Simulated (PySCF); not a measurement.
hydrogen fluoride, triplet, at the geometry of the source list (a higher spin typed on purpose: for a closed-shell molecule this is an excited state). Base run: PySCF with CCSD/3-21G.

Here is a job for PySCF.
```python
from pyscf import gto, scf, cc

mol = gto.M(
    atom='''
F     0.466300    0.000000    0.000000
H    -0.466300    0.000000    0.000000
''',
    basis='3-21g',
    charge=0,
    spin=2,
    verbose=4,
)

mf = scf.UHF(mol)
mf.kernel()

mycc = cc.CCSD(mf)
mycc.kernel()
print('E(CCSD) = %.10f' % mycc.e_tot)
mf.analyze()
```

The base run was repeated with changes; each row names its change, and settings that it needs were set with it.

| change | ΔE vs base (mEh) | MP2 correlation (Eh) | CC correlation without the perturbative part (Eh) | basis functions |
|---|---|---|---|---|
| base | 0.000 | -0.08539 | -0.09101 | 11 |
| cc.conv_tol = 1e-5 | 0.000 | -0.08539 | -0.09101 | 11 |
| cc.conv_tol = 1e-9 | 0.000 | -0.08539 | -0.09101 | 11 |
| method = cisd | 1.439 | - | - | 11 |
| cc.iterative_damping = 0.8 | 0.000 | -0.08539 | -0.09101 | 11 |
| cc.direct = True | 0.000 | -0.08539 | -0.09101 | 11 |
| frozen = 1 | 1.630 | -0.08362 | -0.08938 | 11 |
| cart = on | 0.000 | -0.08539 | -0.09101 | 11 |
| cc.diis_space = 3 | 0.000 | -0.08539 | -0.09101 | 11 |
| frozen = 2 | 33.049 | -0.05338 | -0.05796 | 11 |

Open shells are given as the SCF converged; they aren't shown to be the lowest states, and a large step between rows can be another state.
